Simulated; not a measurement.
Job for the program: R-PBE/def2-TZVPPD on CH4 (SMILES C) with ghost functions, monomers drawn apart or pushed together. Files ending in .json are basis or fitting sets from the Basis Set Exchange.

Input:
```yaml
crystal:
  periodic: [false, false, false]
  atoms:
    - {symbol: C, position_ang: [0.03854669, -0.48553643, 5.06316847]}
    - {symbol: H, position_ang: [1.04667194, -0.17154032, 4.79424511]}
    - {symbol: H, position_ang: [-0.62501048, 0.37931942, 5.06340897]}
    - {symbol: H, position_ang: [-0.32214500, -1.22663637, 4.35106902]}
    - {symbol: H, position_ang: [0.05295441, -0.92146167, 6.06073371]}
basis:
  gaussian:
    orbitals: def2-TZVPPD.json
    ghost_atoms:
      - {symbol: O, position_ang: [-0.11786299, 0.47640882, -0.54995789]}
      - {symbol: H, position_ang: [0.71182321, 0.02537940, -0.36267374]}
      - {symbol: H, position_ang: [-0.44368479, 0.75882887, 0.31090722]}
hamiltonian:
  xc: {name: PBE}
scf: {lower_state_search: off}
```

Output:

```
WARN dft: RAYON_NUM_THREADS=1 ignored (pool sized by the plan → 1); use --threads N
Functional definition: PBE
these checks for a lower state are left out or cut short: stability, starts, cluster_reference, orbital_swaps, neighbouring_geometries, increment
integrals: 0.04 GiB planned
696 factors; their error is unknown
mean field: 0.45 GiB planned
mean field evaluation 1: about -1093.6244 eV, gradient 5.8e1 eV
mean field evaluation 2: about -1085.4022 eV, gradient 7.3e1 eV
mean field evaluation 4: about -1101.1072 eV, gradient 2.4e-1 eV
mean field evaluation 8: about -1101.0897 eV, gradient 4.4e-1 eV
mean field evaluation 16: about -1101.0900 eV, gradient 6.2e-6 eV
mean field -1101.08995813 eV, -40.4643096159 hartree, gradient 6.2e-6 eV, S^2 0.000000; 0 other end points of the search recorded, 0 dependent functions left out
reference -1101.08999014 eV, -40.4643107922 hartree; 5, 5 occupied and 174, 174 virtual orbitals, 696 factors
Total energy: -1101.08999014 eV, -40.4643107922 hartree
Checks for a lower state left out: stability, starts, cluster_reference, orbital_swaps, neighbouring_geometries, increment
```

The run converged.

Cost: very roughly 0.5 core-seconds.
